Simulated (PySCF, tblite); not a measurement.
Isomers of C5H11O (doublet state), one GFN2-xTB conformer each. Single-point energies are computed at B3LYP/pcH-1 (PySCF, gas phase, no added dispersion term), electronic only. GFN2-xTB treats the open shell by occupation alone, and not every SCF solution was tested for stability.

Task: Rank them by B3LYP/pcH-1 energy, lowest first (kcal/mol).
A. `[CH2:1][CH2:2][CH2:3][C@H:4]([CH3:5])[OH:6]` (doublet state) with H–C1–C2–C3 -154° and 31°, C1–C2–C3–C4 -173°, C2–C3–C4–C5 -177°, C3–C4–O6–H 64°
B. `[CH3:1][CH:2][C@@H:3]([CH3:4])[O:5][CH3:6]` (doublet state) with C1–C2–C3–C4 -77°, C2–C3–O5–C6 69°
C. `[CH3:1][C:2]([CH3:3])([CH3:4])[CH:5][OH:6]` (doublet state) with C2–C5–O6–H 20°
D. `[CH2:1][C@H:2]([CH3:3])[O:4][CH2:5][CH3:6]` (doublet state) with H–C1–C2–C3 -95° and 73°, C1–C2–O4–C5 -75°, C2–O4–C5–C6 74°

Result: C (0.0), A (4.9), B (9.5), D (13.1).

As drawn, the lowest has an O–H bond and a quaternary carbon, which the highest lacks. Neighbours under 5.0 kcal/mol apart (CC(C)(C)[CH]O and [CH2]CC[C@H](C)O; [CH2]CC[C@H](C)O and C[CH][C@@H](C)OC; C[CH][C@@H](C)OC and [CH2][C@H](C)OCC) can change places with a better method, another conformer or zero-point energy. GFN2-xTB itself gives, in the same order: 0.0, 11.1, 9.5, 13.4. Both levels put the same isomer lowest; measured from each level's own lowest isomer, the values differ by up to 6.2 kcal/mol ([CH2]CC[C@H](C)O: 11.1 against 4.9).

Task: What happens when harmonic zero-point energies from GFN2-xTB frequencies are added?

Result: 
```json
{"SMILES": "CC(C)(C)[CH]O", "ZPE (kcal/mol)": "92.9", "electronic (kcal/mol)": "0.0", "with ZPE (kcal/mol)": "0.0"}
{"SMILES": "[CH2]CC[C@H](C)O", "ZPE (kcal/mol)": "92.0", "electronic (kcal/mol)": "4.9", "with ZPE (kcal/mol)": "4.0"}
{"SMILES": "C[CH][C@@H](C)OC", "ZPE (kcal/mol)": "91.8", "electronic (kcal/mol)": "9.5", "with ZPE (kcal/mol)": "8.4"}
{"SMILES": "[CH2][C@H](C)OCC", "ZPE (kcal/mol)": "91.9", "electronic (kcal/mol)": "13.1", "with ZPE (kcal/mol)": "12.0"}
```

The zero-point energies span 1.1 kcal/mol. The order is unchanged.

Wall-clock times with 17 atoms in the input: PySCF (4 runs), 44 to 76 s each. They ran on one thread of various Arm Neoverse processors. Each time covers all that its run computed. The hosts were shared, so the times are rough.
